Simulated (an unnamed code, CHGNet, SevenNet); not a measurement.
How the lattice constant a of SrMoO₄ (I4₁/a, No. 88) moves with the method

No measured value is used here.

```tsv
level (code)	value (Å)
CHGNet 0.3.0	5.488
CHGNet-r²SCAN	5.418
SevenNet-0	5.482
PBEsol (unnamed code)	5.382
r²SCAN (unnamed code)	[?]
```

Question: Fill in the missing entries.

Answer: 
- r²SCAN (unnamed code), value (Å): 5.411

Cutoffs differ between the levels. The unnamed code's density-functional and Hartree–Fock values are scalar-relativistic unless marked +SOC, with PAW data made under PBE.

Machine-learned potentials (CHGNet 0.3.0, CHGNet-r²SCAN, SevenNet-0) are trained on DFT data: a solid inside that data is no test of them.
